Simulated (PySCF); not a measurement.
**Simulated characterisation data**

One averaged value for each set of equivalent atoms, relativity neglected, gas phase, single conformer. Geometry from GFN2-xTB; PBE0/pcSseg-1 with gauge-including orbitals; PySCF 2.14.0 with density-fitted response routines.

Chemical shifts δ = σref − σ; $^{1}$H, $^{13}$C against TMS, all at this level. Where no couplings were computed, multiplicities follow the n + 1 count of equivalent neighbours, and m marks all less simple cases (inequivalent or close neighbours, rings, F or P nearby). Acid and N–H amide carbonyl carbons lie up to 10 ppm further downfield in solution (hydrogen bonding). Shifts are as computed. Against solution values, carbons near 30 ppm lie about +3 ppm off and those near 130 ppm about +5 ppm (rms about the fit 2.1 ppm; single classes can miss by 10 ppm). Of 1328 compounds with measured shifts, 309 miss one by over three times the rms of a fit or turn the order of signals round; such compounds aren't used in these exercises. Signals without a measured value on file couldn't be tested in this way; 1H shifts scatter by 0.2 ppm about their fit, and single ones miss by 0.5 ppm. Groups on amide-type nitrogens are kept apart (slow C–N rotation). OH and NH positions are gas-phase values without hydrogen bonding to other molecules.

**1.** methacrylamide (C=C(C)C(N)=O, C$_{4}$H$_{7}$NO). $^{1}$H NMR (600 MHz, computed): δ 5.54 (m, 1H), 5.53 (m, 1H), 5.24 (br, 1H), 4.50 (br, 1H), 2.12 (s, 3H). $^{13}$C{$^{1}$H} NMR (computed): δ 170.8 (C), 153.8 (C), 120.2 (CH2), 22.6 (CH3).

**2.** `C=C(C)NC=O`, C$_{4}$H$_{7}$NO. $^{1}$H NMR (600 MHz, computed): δ 8.13 (d, 1H), 5.96 (br, 1H), 4.19 (m, 1H), 4.17 (m, 1H), 2.49 (s, 3H). $^{13}$C{$^{1}$H} NMR (computed): δ 158.9, 150.7, 95.4, 24.1.

**3.** SMILES C=C/N=C\OC, C$_{4}$H$_{7}$NO. $^{1}$H NMR (600 MHz, computed): δ 7.02 (m, 1H), 6.68 (s, 1H), 4.36 (m, 1H), 4.31 (m, 1H), 3.87 (s, 3H). $^{13}$C{$^{1}$H} NMR (computed): δ 146.9 (CH), 146.1 (CH), 98.7 (CH2), 61.8 (CH3).

Cost: 3 timed runs behind this (PBE0/pcSseg-1 NMR shielding; inputs of 13 atoms) needed 10 to 14 s of wall time each, on one thread of Arm Neoverse V2 or Intel Xeon 6975P-C. The hosts were shared, so the times are rough.
